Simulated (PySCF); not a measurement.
Data sheet of HLi (SMILES [LiH])

| quantity | value | level | conditions |
|---|---|---|---|
| dipole moment | 5.97 D | HF/def2-TZVPD, PySCF | [1] |
| dipole moment | 5.58 D | PBE/def2-TZVPD, PySCF | [1] |
| dipole moment | 5.81 D | r2SCAN/def2-TZVPD, PySCF | [1] |
| dipole moment | 5.88 D | ωB97X/def2-TZVPD, PySCF | [1] |
| highest occupied level | -8.20 eV | HF/def2-TZVPD, PySCF | [1] |
| highest occupied level | -4.37 eV | PBE/def2-TZVPD, PySCF | [1] |
| highest occupied level | -4.51 eV | r2SCAN/def2-TZVPD, PySCF | [1] |
| highest occupied level | -7.84 eV | ωB97X/def2-TZVPD, PySCF | [1] |
| mean static polarisability | 23.5 bohr³ | HF/def2-TZVPD, PySCF | [1] |
| mean static polarisability | 32.7 bohr³ | PBE/def2-TZVPD, PySCF | [1] |
| mean static polarisability | 29.6 bohr³ | r2SCAN/def2-TZVPD, PySCF | [1] |
| mean static polarisability | 26.5 bohr³ | ωB97X/def2-TZVPD, PySCF | [1] |
| orbital gap | 8.23 eV | HF/def2-TZVPD, PySCF | [1] |
| orbital gap | 2.79 eV | PBE/def2-TZVPD, PySCF | [1] |
| orbital gap | 4.14 eV | r2SCAN/def2-TZVPD, PySCF | [1] |
| orbital gap | 8.04 eV | ωB97X/def2-TZVPD, PySCF | [1] |

[1] gas phase, geometry PBE0-D3(BJ)/def2-TZVPD.

Read each number with its level of theory.
